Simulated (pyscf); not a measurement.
Addition: `[CH]#[N]` + `[CH3]` [doublet] -> `[CH]=[N][CH3]` [doublet]

Gas phase, doublet surface, charge 0. Bonds broken: none. Bonds formed: N2–C4. Optimised with ωB97X-D3(BJ)/def2-SVP in PySCF. MP2 and CC: frozen core, UHF for open shells. ΔMP2 is the change of the MP2 total energy from the triple- to the quadruple-zeta basis.

Transition state (Å):

```xyz
7

C      2.1145    -0.4284     0.1991
N      1.1322     0.0912    -0.1973
H      2.7667    -0.9673     0.8796
C     -0.4984     0.1236     0.9366
H     -1.2148    -0.3743     0.2774
H     -0.6426     1.2012     1.0541
H     -0.2320    -0.4224     1.8481
```

One imaginary mode, 681i cm⁻¹; descent along it reached the two sides named, in the forms told below.

```
bond   change  reactant side (Å)  saddle  product side
-----  ------  -----------------  ------  ------------
N2–C4   forms                4.7   1.986         1.452
```

Electronic energies relative to the separated reactants (kJ/mol):

```tsv
level	barrier	reaction energy	reverse barrier
ωB97X-D3(BJ)/def2-TZVP	66.7	-42.7	109.4
PBE/def2-TZVP	36.2	-57.9	94.1
r²SCAN/def2-TZVP	49.8	-40.8	90.6
B3LYP-D3(BJ)/def2-TZVP	53.9	-39.7	93.6
PBE0-D3(BJ)/def2-TZVP	51.6	-57.1	108.7
M06-2X/def2-TZVP	70.2	-34.7	104.9
ωB97M-D3(BJ)/def2-TZVP	70.5	-31.2	101.7
HF/def2-TZVP	116.0	+17.6	98.4
MP2/def2-QZVPP	129.1	+1.5	127.6
CCSD/def2-TZVPP	86.0	-12.4	98.4
CCSD(T)/def2-TZVPP	78.1	-17.4	95.5
CCSD(T)/def2-TZVPP + ΔMP2(QZVPP)	77.2	-20.8	97.9
```

With CCSD(T)/def2-TZVPP + ΔMP2(QZVPP) energies and thermal terms (ideal gas, 1 atm, RRHO with modes under 100 cm⁻¹ raised to 100, one conformer, R ln 2 for chiral ones without a mode under 150 cm⁻¹), in kJ/mol:

| T (K) | ΔH‡ | ΔG‡ | ΔH | ΔG |
|---|---|---|---|---|
| 298 | 81.6 | 116.1 | -3.4 | +34.9 |
| 600 | 80.4 | 151.7 | -6.5 | +75.2 |
| 900 | 80.9 | 187.3 | -6.1 | +116.1 |
| 1200 | 81.8 | 222.6 | -3.9 | +156.5 |

On the product side the descent ends in the cis form (H and CH3 on the same side of the C=N bond; no frequency run), 18.8 kJ/mol over the trans form, to which the reaction energies and reverse barriers above refer, and 90.6 kJ/mol under the saddle at ωB97X-D3(BJ)/def2-TZVP. This is the saddle that the search found; another between the same sides may lie lower. The CCSD(T) − MP2 part came from the unnamed code, without density fitting, on the same reference. A UHF reference is spin-contaminated (<S²> up to 1.00), which harms MP2 most.
